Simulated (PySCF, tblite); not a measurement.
# CH₈BN, a complex of two parts: NMR shifts, interaction energy, spin-spin couplings and core binding energies, part 2 of 4

tblite 0.8.0 and PySCF 2.14.0. Atoms count from 0, parts from 1. The steps go on from the part before.

### Step 5. Coupled-cluster interaction energy: CCSD(T) and MP2

The job: settings as JSON, then the geometry in Å.

```
{"job": {"kind": "intercc", "basis": "aug-cc-pVDZ", "basis_mid": "aug-cc-pVTZ", "basis_large": "aug-cc-pVQZ"}, "charge": 0, "multiplicity": 1, "parts": [{"atoms": "0-3", "charge": 0, "multiplicity": 1}, {"atoms": "4-10", "charge": 0, "multiplicity": 1}]}
B      0.258502     0.308308    -0.142190
H     -0.679123    -0.177078    -0.706306
H      1.288517    -0.297492    -0.095381
H      0.059061     1.191152     0.646355
C      0.680139     1.484611    -2.252370
N     -0.494479     2.090640    -2.774841
H      0.828254     0.484411    -2.649896
H      1.566961     2.084228    -2.469193
H      0.721155     1.442444    -1.107887
H     -0.634343     3.028872    -2.427236
H     -1.321983     1.546326    -2.573394
```

With the program's defaults for keys left out, this is: CCSD(T)/aug-cc-pVDZ and MP2/aug-cc-pVTZ, aug-cc-pVQZ counterpoise interaction energy, frozen core, gas phase.

Log:

```text
part 1, own basis, geometry of the cluster
final grid: 27328 points
cycle   1  E = -26.3801371037  dE = -2.731e-01  |g| = 1.872e-01  |ddm| = 3.119e+00
cycle   2  E = -26.3957620860  dE = -1.562e-02  |g| = 4.699e-02  |ddm| = 5.068e-01
cycle   3  E = -26.3967496371  dE = -9.876e-04  |g| = 9.736e-03  |ddm| = 1.303e-01
cycle   4  E = -26.3968045859  dE = -5.495e-05  |g| = 9.441e-04  |ddm| = 3.860e-02
cycle   5  E = -26.3968052068  dE = -6.209e-07  |g| = 1.689e-04  |ddm| = 3.968e-03
cycle   6  E = -26.3968052285  dE = -2.167e-08  |g| = 2.490e-05  |ddm| = 5.871e-04
cycle   7  E = -26.3968052290  dE = -4.842e-10  |g| = 1.964e-06  |ddm| = 9.780e-05
converged SCF energy = -26.3968052290

part 2, own basis, geometry of the cluster
final grid: 49064 points
cycle   1  E = -95.2300911729  dE =  8.712e-02  |g| = 2.763e-01  |ddm| = 4.365e+00
cycle   2  E = -95.2502664735  dE = -2.018e-02  |g| = 8.204e-02  |ddm| = 5.956e-01
cycle   3  E = -95.2518786618  dE = -1.612e-03  |g| = 2.964e-02  |ddm| = 1.447e-01
cycle   4  E = -95.2521218453  dE = -2.432e-04  |g| = 6.133e-03  |ddm| = 5.586e-02
cycle   5  E = -95.2521355508  dE = -1.371e-05  |g| = 1.691e-03  |ddm| = 1.105e-02
cycle   6  E = -95.2521371818  dE = -1.631e-06  |g| = 5.937e-04  |ddm| = 4.018e-03
cycle   7  E = -95.2521374182  dE = -2.363e-07  |g| = 1.909e-04  |ddm| = 1.529e-03
cycle   8  E = -95.2521374558  dE = -3.768e-08  |g| = 4.059e-05  |ddm| = 7.338e-04
cycle   9  E = -95.2521374575  dE = -1.654e-09  |g| = 8.987e-06  |ddm| = 1.448e-04
cycle  10  E = -95.2521374576  dE = -7.660e-11  |g| = 1.746e-06  |ddm| = 3.354e-05
converged SCF energy = -95.2521374576

part 1, own basis, relaxed alone
final grid: 27328 points
cycle   1  E = -26.3839034344  dE = -2.713e-01  |g| = 1.856e-01  |ddm| = 3.135e+00
cycle   2  E = -26.3992425360  dE = -1.534e-02  |g| = 4.658e-02  |ddm| = 5.033e-01
cycle   3  E = -26.4002073813  dE = -9.648e-04  |g| = 9.354e-03  |ddm| = 1.313e-01
cycle   4  E = -26.4002567377  dE = -4.936e-05  |g| = 8.042e-04  |ddm| = 3.751e-02
cycle   5  E = -26.4002571671  dE = -4.294e-07  |g| = 1.206e-04  |ddm| = 3.742e-03
cycle   6  E = -26.4002571779  dE = -1.079e-08  |g| = 1.888e-05  |ddm| = 5.082e-04
cycle   7  E = -26.4002571782  dE = -2.925e-10  |g| = 1.551e-06  |ddm| = 8.002e-05
converged SCF energy = -26.4002571782

part 2, own basis, relaxed alone
final grid: 49064 points
cycle   1  E = -95.2331748871  dE =  5.578e-02  |g| = 2.789e-01  |ddm| = 4.390e+00
cycle   2  E = -95.2535594848  dE = -2.038e-02  |g| = 8.458e-02  |ddm| = 6.044e-01
cycle   3  E = -95.2552293677  dE = -1.670e-03  |g| = 3.077e-02  |ddm| = 1.493e-01
cycle   4  E = -95.2554872411  dE = -2.579e-04  |g| = 6.522e-03  |ddm| = 5.787e-02
cycle   5  E = -95.2555028041  dE = -1.556e-05  |g| = 1.774e-03  |ddm| = 1.174e-02
cycle   6  E = -95.2555046627  dE = -1.859e-06  |g| = 6.269e-04  |ddm| = 4.186e-03
cycle   7  E = -95.2555049393  dE = -2.766e-07  |g| = 1.991e-04  |ddm| = 1.664e-03
cycle   8  E = -95.2555049791  dE = -3.984e-08  |g| = 3.943e-05  |ddm| = 7.655e-04
cycle   9  E = -95.2555049806  dE = -1.447e-09  |g| = 8.445e-06  |ddm| = 1.399e-04
cycle  10  E = -95.2555049807  dE = -6.355e-11  |g| = 1.598e-06  |ddm| = 3.075e-05
converged SCF energy = -95.2555049807

cluster
final grid: 8200 points
cycle   1  E = -121.6379708248  dE = -2.757e-02  |g| = 7.251e-02  |ddm| = 2.185e+00
cycle   2  E = -121.6414632590  dE = -3.492e-03  |g| = 2.877e-02  |ddm| = 3.113e-01
cycle   3  E = -121.6421697203  dE = -7.065e-04  |g| = 1.342e-02  |ddm| = 1.353e-01
cycle   4  E = -121.6422789844  dE = -1.093e-04  |g| = 2.937e-03  |ddm| = 5.497e-02
cycle   5  E = -121.6422850691  dE = -6.085e-06  |g| = 9.506e-04  |ddm| = 1.358e-02
cycle   6  E = -121.6422855679  dE = -4.988e-07  |g| = 2.268e-04  |ddm| = 3.971e-03
cycle   7  E = -121.6422856006  dE = -3.276e-08  |g| = 8.314e-05  |ddm| = 1.086e-03
cycle   8  E = -121.6422856062  dE = -5.521e-09  |g| = 2.246e-05  |ddm| = 4.386e-04
cycle   9  E = -121.6422856067  dE = -5.496e-10  |g| = 4.511e-06  |ddm| = 1.272e-04
converged SCF energy = -121.6422856067

part 1 in the basis of the cluster
final grid: 8200 points
cycle   1  E = -26.3968584709  dE = -5.333e-05  |g| = 1.424e-03  |ddm| = 5.910e-01
cycle   2  E = -26.3968590079  dE = -5.370e-07  |g| = 1.626e-04  |ddm| = 6.111e-02
cycle   3  E = -26.3968590182  dE = -1.028e-08  |g| = 1.247e-05  |ddm| = 8.355e-03
cycle   4  E = -26.3968590183  dE = -1.030e-10  |g| = 1.484e-06  |ddm| = 5.113e-04
converged SCF energy = -26.3968590183

part 2 in the basis of the cluster
final grid: 8200 points
cycle   1  E = -95.2521835150  dE = -4.267e-05  |g| = 1.155e-03  |ddm| = 7.358e-01
cycle   2  E = -95.2521839992  dE = -4.842e-07  |g| = 1.413e-04  |ddm| = 7.780e-02
cycle   3  E = -95.2521840100  dE = -1.073e-08  |g| = 1.417e-05  |ddm| = 1.059e-02
cycle   4  E = -95.2521840101  dE = -1.110e-10  |g| = 5.841e-06  |ddm| = 4.808e-04
converged SCF energy = -95.2521840101

Interaction energy (kcal/mol)
  counterpoise       -5.537
  uncorrected        -6.233
  dispersion part     0.000
  deformation         4.199
  binding            -1.338

Decomposition of the uncorrected value (kcal/mol)
  electrostatic     -11.639
  Pauli              35.825
  orbital           -20.006
  dispersion          0.000
  correlation       -10.412

Charge of each part in the cluster: -0.075 0.075
part 1, own basis, geometry of the cluster
final grid: 27328 points
cycle   1  E = -26.3819062778  dE = -2.743e-01  |g| = 1.883e-01  |ddm| = 3.232e+00
cycle   2  E = -26.3975659024  dE = -1.566e-02  |g| = 4.716e-02  |ddm| = 5.285e-01
cycle   3  E = -26.3985597676  dE = -9.939e-04  |g| = 9.844e-03  |ddm| = 1.247e-01
cycle   4  E = -26.3986148841  dE = -5.512e-05  |g| = 9.551e-04  |ddm| = 3.891e-02
cycle   5  E = -26.3986155067  dE = -6.226e-07  |g| = 1.797e-04  |ddm| = 3.463e-03
cycle   6  E = -26.3986155307  dE = -2.402e-08  |g| = 2.634e-05  |ddm| = 5.496e-04
cycle   7  E = -26.3986155313  dE = -5.248e-10  |g| = 2.213e-06  |ddm| = 8.750e-05
converged SCF energy = -26.3986155313

part 2, own basis, geometry of the cluster
final grid: 49064 points
cycle   1  E = -95.2359655550  dE =  8.557e-02  |g| = 2.806e-01  |ddm| = 4.462e+00
cycle   2  E = -95.2562401237  dE = -2.027e-02  |g| = 8.343e-02  |ddm| = 5.105e-01
cycle   3  E = -95.2578732782  dE = -1.633e-03  |g| = 3.002e-02  |ddm| = 1.364e-01
cycle   4  E = -95.2581201289  dE = -2.469e-04  |g| = 6.333e-03  |ddm| = 5.219e-02
cycle   5  E = -95.2581343581  dE = -1.423e-05  |g| = 1.720e-03  |ddm| = 1.065e-02
cycle   6  E = -95.2581360128  dE = -1.655e-06  |g| = 6.064e-04  |ddm| = 4.026e-03
cycle   7  E = -95.2581362484  dE = -2.356e-07  |g| = 1.992e-04  |ddm| = 1.439e-03
cycle   8  E = -95.2581362877  dE = -3.930e-08  |g| = 4.235e-05  |ddm| = 7.244e-04
cycle   9  E = -95.2581362895  dE = -1.761e-09  |g| = 9.418e-06  |ddm| = 1.524e-04
cycle  10  E = -95.2581362896  dE = -8.342e-11  |g| = 1.861e-06  |ddm| = 3.778e-05
converged SCF energy = -95.2581362896

part 1, own basis, relaxed alone
final grid: 27328 points
cycle   1  E = -26.3856838613  dE = -2.725e-01  |g| = 1.864e-01  |ddm| = 3.247e+00
cycle   2  E = -26.4010531281  dE = -1.537e-02  |g| = 4.676e-02  |ddm| = 5.261e-01
cycle   3  E = -26.4020240620  dE = -9.709e-04  |g| = 9.448e-03  |ddm| = 1.250e-01
cycle   4  E = -26.4020734596  dE = -4.940e-05  |g| = 8.056e-04  |ddm| = 3.767e-02
cycle   5  E = -26.4020738859  dE = -4.263e-07  |g| = 1.255e-04  |ddm| = 3.151e-03
cycle   6  E = -26.4020738976  dE = -1.165e-08  |g| = 1.937e-05  |ddm| = 4.016e-04
cycle   7  E = -26.4020738979  dE = -3.086e-10  |g| = 1.769e-06  |ddm| = 5.757e-05
converged SCF energy = -26.4020738979

part 2, own basis, relaxed alone
final grid: 49064 points
cycle   1  E = -95.2390180827  dE =  5.424e-02  |g| = 2.835e-01  |ddm| = 4.480e+00
cycle   2  E = -95.2595046343  dE = -2.049e-02  |g| = 8.603e-02  |ddm| = 5.131e-01
cycle   3  E = -95.2611974383  dE = -1.693e-03  |g| = 3.114e-02  |ddm| = 1.394e-01
cycle   4  E = -95.2614589977  dE = -2.616e-04  |g| = 6.729e-03  |ddm| = 5.371e-02
cycle   5  E = -95.2614751451  dE = -1.615e-05  |g| = 1.800e-03  |ddm| = 1.125e-02
cycle   6  E = -95.2614770243  dE = -1.879e-06  |g| = 6.399e-04  |ddm| = 4.197e-03
cycle   7  E = -95.2614773000  dE = -2.756e-07  |g| = 2.077e-04  |ddm| = 1.538e-03
cycle   8  E = -95.2614773416  dE = -4.162e-08  |g| = 4.118e-05  |ddm| = 7.382e-04
cycle   9  E = -95.2614773431  dE = -1.554e-09  |g| = 8.871e-06  |ddm| = 1.474e-04
cycle  10  E = -95.2614773432  dE = -7.051e-11  |g| = 1.709e-06  |ddm| = 3.518e-05
converged SCF energy = -95.2614773432

cluster
final grid: 8200 points
cycle   1  E = -121.6457657093  dE = -2.753e-02  |g| = 7.270e-02  |ddm| = 1.677e+00
cycle   2  E = -121.6492539077  dE = -3.488e-03  |g| = 2.890e-02  |ddm| = 2.309e-01
cycle   3  E = -121.6499589765  dE = -7.051e-04  |g| = 1.347e-02  |ddm| = 1.062e-01
cycle   4  E = -121.6500690296  dE = -1.101e-04  |g| = 2.972e-03  |ddm| = 4.631e-02
cycle   5  E = -121.6500751808  dE = -6.151e-06  |g| = 9.643e-04  |ddm| = 1.138e-02
cycle   6  E = -121.6500756925  dE = -5.117e-07  |g| = 2.298e-04  |ddm| = 3.342e-03
cycle   7  E = -121.6500757257  dE = -3.317e-08  |g| = 8.420e-05  |ddm| = 7.077e-04
cycle   8  E = -121.6500757313  dE = -5.582e-09  |g| = 2.274e-05  |ddm| = 2.835e-04
cycle   9  E = -121.6500757318  dE = -5.543e-10  |g| = 4.755e-06  |ddm| = 1.085e-04
converged SCF energy = -121.6500757318

part 1 in the basis of the cluster
final grid: 8200 points
cycle   1  E = -26.3986274300  dE = -1.212e-05  |g| = 6.334e-04  |ddm| = 8.234e-01
cycle   2  E = -26.3986275080  dE = -7.804e-08  |g| = 5.767e-05  |ddm| = 5.328e-02
cycle   3  E = -26.3986275091  dE = -1.022e-09  |g| = 3.556e-06  |ddm| = 4.784e-03
cycle   4  E = -26.3986275091  dE = -6.985e-12  |g| = 3.578e-07  |ddm| = 1.938e-04
converged SCF energy = -26.3986275091

part 2 in the basis of the cluster
final grid: 8200 points
cycle   1  E = -95.2581574292  dE = -1.771e-05  |g| = 6.838e-04  |ddm| = 9.313e-01
cycle   2  E = -95.2581575822  dE = -1.531e-07  |g| = 7.207e-05  |ddm| = 8.626e-02
cycle   3  E = -95.2581575849  dE = -2.698e-09  |g| = 5.548e-06  |ddm| = 1.034e-02
cycle   4  E = -95.2581575849  dE = -2.350e-11  |g| = 9.296e-07  |ddm| = 4.808e-04
converged SCF energy = -95.2581575849

Interaction energy (kcal/mol)
  counterpoise       -5.848
  uncorrected        -6.147
  dispersion part     0.000
  deformation         4.155
  binding            -1.693

Decomposition of the uncorrected value (kcal/mol)
  electrostatic     -11.671
  Pauli              35.844
  orbital           -19.981
  dispersion          0.000
  correlation       -10.339

Charge of each part in the cluster: -0.075 0.075
part 1 in the basis of the cluster: E(HF) = -26.388339709  E2 = -0.096672190  E(CCSD corr) = -0.120780358  (T) = -0.001870054
part 2 in the basis of the cluster: E(HF) = -95.227782784  E2 = -0.343293158  E(CCSD corr) = -0.372563907  (T) = -0.010671479
cluster: E(HF) = -121.609100239  E2 = -0.453856457  E(CCSD corr) = -0.504912013  (T) = -0.014621330

Counterpoise interaction energy (kcal/mol)
  hf_small                   4.407
  mp2_small                 -4.310
  ccsd_small                -2.852
  ccsdt_small               -4.157
  hf_large                   4.210
  mp2_large                 -5.848
  hf_middle                  4.240
  mp2_middle                -5.537
  scs_mp2_large             -3.559
  mp2_limit                 -6.054
  ccsdt_less_mp2             0.153
  ccsdt_limit_estimate      -5.901
  bsse_mp2_large             0.299
```

Run time: 2.9 min. Hardware: 1 thread of AMD EPYC 9R45, shared host; peak memory 2.5 GiB.

Contacts at this geometry (a selection, picked against the atoms' radii; other short pairs can be missing):

| atoms | distance (Å) | kind (by distance and angle) | angle (°) |
| --- | --- | --- | --- |
| B0···H8 | 1.56 | inside the van der Waals sum | – |

| method | interaction energy (kcal/mol) | from CCSD(T), limit estimate (kcal/mol) |
| --- | --- | --- |
| HF/aug-cc-pVDZ | 4.41 | +10.31 |
| MP2/aug-cc-pVDZ | -4.31 | +1.59 |
| CCSD/aug-cc-pVDZ | -2.85 | +3.05 |
| CCSD(T)/aug-cc-pVDZ | -4.16 | +1.74 |
| HF/aug-cc-pVQZ | 4.21 | +10.11 |
| MP2/aug-cc-pVQZ | -5.85 | +0.05 |
| SCS-MP2/aug-cc-pVQZ | -3.56 | +2.34 |
| MP2, extrapolated | -6.05 | -0.15 |
| CCSD(T), limit estimate | -5.90 | 0 |

These energies keep the parts at their geometry in the cluster; deforming them to it costs 4.16 kcal/mol (MP2).

### Step 6. Counterpoise and decomposition: wB97M-D3(BJ)/def2-TZVPD

The job, as its differences from that of step 5:

```diff
@@ -1,2 +1,2 @@
-{"job": {"kind": "intercc", "basis": "aug-cc-pVDZ", "basis_mid": "aug-cc-pVTZ", "basis_large": "aug-cc-pVQZ"}, "charge": 0, "multiplicity": 1, "parts": [{"atoms": "0-3", "charge": 0, "multiplicity": 1}, {"atoms": "4-10", "charge": 0, "multiplicity": 1}]}
+{"job": {"kind": "inter", "xc": "wB97M-D3(BJ)", "basis": "def2-TZVPD", "pairs": false}, "charge": 0, "multiplicity": 1, "parts": [{"atoms": "0-3", "charge": 0, "multiplicity": 1}, {"atoms": "4-10", "charge": 0, "multiplicity": 1}]}
 B      0.258502     0.308308    -0.142190
```

Level: wB97M-D3(BJ)/def2-TZVPD interaction energy, counterpoise and uncorrected, gas phase.

Log:

```text
part 1, own basis, geometry of the cluster
coarse grid: 12600 points
cycle   1  E = -26.6088000999  dE = -2.367e-01  |g| = 9.830e-02  |ddm| = 1.128e+00
cycle   2  E = -26.6131993377  dE = -4.399e-03  |g| = 2.774e-02  |ddm| = 1.125e-01
cycle   3  E = -26.6135276304  dE = -3.283e-04  |g| = 8.147e-03  |ddm| = 3.375e-02
cycle   4  E = -26.6135625093  dE = -3.488e-05  |g| = 1.009e-03  |ddm| = 1.274e-02
cycle   5  E = -26.6135632854  dE = -7.761e-07  |g| = 1.634e-04  |ddm| = 1.750e-03
final grid: 27328 points
cycle   6  E = -26.6135536940  dE = -3.305e-08  |g| = 6.768e-05  |ddm| = 4.114e-04
cycle   7  E = -26.6135536970  dE = -3.040e-09  |g| = 2.103e-05  |ddm| = 8.369e-05
cycle   8  E = -26.6135536974  dE = -3.551e-10  |g| = 7.555e-06  |ddm| = 2.778e-05
converged SCF energy = -26.6135536974

part 2, own basis, geometry of the cluster
coarse grid: 22664 points
cycle   1  E = -95.8905735068  dE =  5.452e-02  |g| = 2.664e-01  |ddm| = 1.732e+00
cycle   2  E = -95.8986561052  dE = -8.083e-03  |g| = 2.239e-01  |ddm| = 6.883e-01
cycle   3  E = -95.9080071992  dE = -9.351e-03  |g| = 2.505e-02  |ddm| = 1.886e-01
cycle   4  E = -95.9081626411  dE = -1.554e-04  |g| = 5.763e-03  |ddm| = 5.628e-02
cycle   5  E = -95.9081754654  dE = -1.282e-05  |g| = 1.155e-03  |ddm| = 1.966e-02
cycle   6  E = -95.9081762917  dE = -8.263e-07  |g| = 4.646e-04  |ddm| = 7.317e-03
final grid: 49064 points
cycle   7  E = -95.9081529959  dE = -9.364e-08  |g| = 2.563e-04  |ddm| = 4.273e-03
cycle   8  E = -95.9081530137  dE = -1.780e-08  |g| = 2.000e-04  |ddm| = 1.250e-03
cycle   9  E = -95.9081530231  dE = -9.348e-09  |g| = 3.100e-05  |ddm| = 2.536e-04
cycle  10  E = -95.9081530245  dE = -1.409e-09  |g| = 1.749e-05  |ddm| = 4.513e-04
cycle  11  E = -95.9081530246  dE = -1.226e-10  |g| = 3.083e-06  |ddm| = 8.058e-05
converged SCF energy = -95.9081530246

part 1, own basis, relaxed alone
coarse grid: 12600 points
cycle   1  E = -26.6121856601  dE = -2.356e-01  |g| = 9.472e-02  |ddm| = 1.132e+00
cycle   2  E = -26.6163093068  dE = -4.124e-03  |g| = 2.621e-02  |ddm| = 1.090e-01
cycle   3  E = -26.6166080139  dE = -2.987e-04  |g| = 7.829e-03  |ddm| = 3.334e-02
cycle   4  E = -26.6166381215  dE = -3.011e-05  |g| = 8.450e-04  |ddm| = 1.204e-02
cycle   5  E = -26.6166386996  dE = -5.782e-07  |g| = 1.166e-04  |ddm| = 1.629e-03
final grid: 27328 points
cycle   6  E = -26.6166317383  dE = -1.609e-08  |g| = 4.352e-05  |ddm| = 4.447e-04
cycle   7  E = -26.6166317395  dE = -1.185e-09  |g| = 1.269e-05  |ddm| = 7.395e-05
cycle   8  E = -26.6166317396  dE = -1.220e-10  |g| = 4.511e-06  |ddm| = 1.863e-05
converged SCF energy = -26.6166317396

part 2, own basis, relaxed alone
coarse grid: 22664 points
cycle   1  E = -95.8934477180  dE =  2.856e-02  |g| = 2.674e-01  |ddm| = 1.752e+00
cycle   2  E = -95.9017466614  dE = -8.299e-03  |g| = 2.243e-01  |ddm| = 7.365e-01
cycle   3  E = -95.9111711419  dE = -9.424e-03  |g| = 2.656e-02  |ddm| = 2.049e-01
cycle   4  E = -95.9113374658  dE = -1.663e-04  |g| = 6.100e-03  |ddm| = 5.792e-02
cycle   5  E = -95.9113510185  dE = -1.355e-05  |g| = 1.444e-03  |ddm| = 2.077e-02
cycle   6  E = -95.9113519791  dE = -9.606e-07  |g| = 6.113e-04  |ddm| = 6.867e-03
final grid: 49064 points
cycle   7  E = -95.9113342921  dE = -1.320e-07  |g| = 3.598e-04  |ddm| = 4.376e-03
cycle   8  E = -95.9113343200  dE = -2.787e-08  |g| = 2.783e-04  |ddm| = 1.335e-03
cycle   9  E = -95.9113343379  dE = -1.789e-08  |g| = 3.656e-05  |ddm| = 3.217e-04
cycle  10  E = -95.9113343396  dE = -1.764e-09  |g| = 2.283e-05  |ddm| = 4.942e-04
cycle  11  E = -95.9113343398  dE = -2.059e-10  |g| = 3.579e-06  |ddm| = 1.157e-04
converged SCF energy = -95.9113343398

cluster
final grid: 76384 points
cycle   1  E = -122.5244516071  dE = -3.664e-02  |g| = 8.935e-02  |ddm| = 1.312e+00
cycle   2  E = -122.5283081595  dE = -3.857e-03  |g| = 4.749e-02  |ddm| = 2.977e-01
cycle   3  E = -122.5291071620  dE = -7.990e-04  |g| = 1.954e-02  |ddm| = 8.303e-02
cycle   4  E = -122.5293186065  dE = -2.114e-04  |g| = 5.813e-03  |ddm| = 8.781e-02
cycle   5  E = -122.5293335115  dE = -1.491e-05  |g| = 1.630e-03  |ddm| = 1.680e-02
cycle   6  E = -122.5293348905  dE = -1.379e-06  |g| = 6.637e-04  |ddm| = 6.963e-03
cycle   7  E = -122.5293350913  dE = -2.008e-07  |g| = 1.046e-04  |ddm| = 2.305e-03
cycle   8  E = -122.5293351003  dE = -8.990e-09  |g| = 2.680e-05  |ddm| = 6.785e-04
cycle   9  E = -122.5293351012  dE = -9.145e-10  |g| = 6.987e-06  |ddm| = 2.327e-04
converged SCF energy = -122.5293351012

part 1 in the basis of the cluster
final grid: 76384 points
cycle   1  E = -26.6135957395  dE = -4.113e-05  |g| = 1.015e-03  |ddm| = 4.280e-01
cycle   2  E = -26.6135961503  dE = -4.108e-07  |g| = 1.384e-04  |ddm| = 6.129e-02
cycle   3  E = -26.6135961630  dE = -1.272e-08  |g| = 1.597e-05  |ddm| = 1.033e-02
cycle   4  E = -26.6135961632  dE = -2.003e-10  |g| = 3.472e-06  |ddm| = 6.749e-04
converged SCF energy = -26.6135961632

part 2 in the basis of the cluster
final grid: 76384 points
cycle   1  E = -95.9083067267  dE = -1.579e-04  |g| = 2.434e-03  |ddm| = 1.048e+00
cycle   2  E = -95.9083107736  dE = -4.047e-06  |g| = 4.745e-04  |ddm| = 1.794e-01
cycle   3  E = -95.9083109732  dE = -1.997e-07  |g| = 2.178e-04  |ddm| = 3.596e-02
cycle   4  E = -95.9083109841  dE = -1.088e-08  |g| = 4.551e-05  |ddm| = 1.078e-03
cycle   5  E = -95.9083109855  dE = -1.423e-09  |g| = 9.415e-06  |ddm| = 8.775e-04
cycle   6  E = -95.9083109856  dE = -6.193e-11  |g| = 4.265e-06  |ddm| = 1.149e-04
converged SCF energy = -95.9083109856

Interaction energy (kcal/mol)
  counterpoise       -6.817
  uncorrected        -6.945
  dispersion part    -2.156
  deformation         3.927
  binding            -2.890

Decomposition of the uncorrected value (kcal/mol)
  electrostatic     -12.717
  Pauli              33.984
  orbital           -26.056
  dispersion         -2.156

Charge of each part in the cluster: -0.097 0.097
```

Wall time 19 s (1 thread of AMD EPYC 9R45, shared host); peak memory 0.89 GiB.

Contacts at this geometry (a selection, picked against the atoms' radii; other short pairs can be missing):

| atoms | distance (Å) | kind (by distance and angle) | angle (°) |
| --- | --- | --- | --- |
| B0···H8 | 1.56 | inside the van der Waals sum | – |

The decomposition goes in steps from the parts' own densities: electrostatics between them unchanged, then the rise on making their orbitals orthogonal (called Pauli here; it holds the exchange-correlation between the parts too, so it can be small or negative at long range), then orbital relaxation, then the dispersion term. Charges of the parts share the cluster's density out in proportion to the parts' own densities.

The SCF energies in the log hold no dispersion term; the tabulated energies do.

The parts:

| part | SMILES | deformation (kcal/mol) | HOMO alone (eV) | charge in the cluster (e) |
| --- | --- | --- | --- | --- |
| 1 | B | 1.93 | -12.40 | -0.097 |
| 2 | CN | 2.00 | -9.36 | 0.097 |

(Continued in part 3 of 4.)
